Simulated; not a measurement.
in.yaml

```yaml
crystal:
  periodic: [false, false, false]
  atoms:
    - {symbol: Al, position_ang: [-0.446094, 0.000000, 0.335027]}
    - {symbol: Al, position_ang: [0.387788, 0.000000, -2.208718]}
    - {symbol: H, position_ang: [0.058306, 0.000000, 1.873691]}
basis:
  gaussian: {orbitals: 6-31G}
magnetization: {spin_polarized: false, initial_magnetization: 1}
correlation: {active_space: {window: {electrons: 5, orbitals: 4}, states: [{multiplicity: 2, weights: [0.5, 1, 1, 1]}, {multiplicity: 4, weights: [1]}]}}
scf: {lower_state_search: light}
output: {forces: true}
```

```sh
$ dft run in.yaml --threads 1 --pin off --events-out ev --progress --plain --max-ram 2393MiB
```

The program prints:

```
545 factors; integrals over basis functions are off by at most 1.2e-7 eV
mean field evaluation 1: about -13177.6955 eV, gradient 6.4e0 eV
mean field evaluation 2: about -13177.6984 eV, gradient 6.4e0 eV
mean field evaluation 4: about -13178.1471 eV, gradient 8.4e-1 eV
mean field evaluation 8: about -13178.1643 eV, gradient 7.3e-2 eV
mean field evaluation 16: about -13178.1719 eV, gradient 1.0e-1 eV
mean field evaluation 32: about -13178.1702 eV, gradient 4.9e-3 eV
mean field evaluation 64: about -13178.2449 eV, gradient 4.4e-1 eV
mean field -13178.26446540 eV, -484.2922865548 hartree, gradient 1.1e-6 eV, S^2 0.750000; 8 other end points of the search recorded, 0 dependent functions left out
reference -13178.26446540 eV, -484.2922865548 hartree; 14, 13 occupied and 14, 15 virtual orbitals, 545 factors
state -13178.31034486 eV, -484.2939725942 hartree
state -13178.29633805 eV, -484.2934578534 hartree
state -13176.60555321 eV, -484.2313226563 hartree
state -13176.36052545 eV, -484.2223180525 hartree
state -13177.71996648 eV, -484.2722765886 hartree
an earlier search ended where averaged states of different weights were degenerate, so these states were given the mean of their weights and the orbitals were optimised with it; in the result, neighbours among these states lie up to 1.4e-2 eV apart
the calculation of the forces begins
Total energy: -13177.36467941 eV, -484.2592200296 hartree
Atom 0 at    -0.446094     0.000000     0.335027 Å, force     0.226610     0.000000    -0.552243 eV/Å
Atom 1 at     0.387788     0.000000    -2.208718 Å, force    -0.210924    -0.000000     0.709750 eV/Å
Atom 2 at     0.058306     0.000000     1.873691 Å, force    -0.015686    -0.000000    -0.157507 eV/Å
Dipole moment:     0.023341    -0.000000    -0.106147 e Å
```

Natural occupations, averaged over the states: 1.9915 1.3154 0.9836 0.7095.

The total printed last is the weighted mean of the 5 states, 0.946 eV above the lowest of them, and is no single state's energy.

Forces (eV/Å):
```
Al   0.227  0.000 -0.552
Al  -0.211  0.000  0.710
H   -0.016  0.000 -0.158
```

Ran on 1 thread of Arm Neoverse V1, shared host: 1.8 s wall, 0.16 GiB peak host memory.
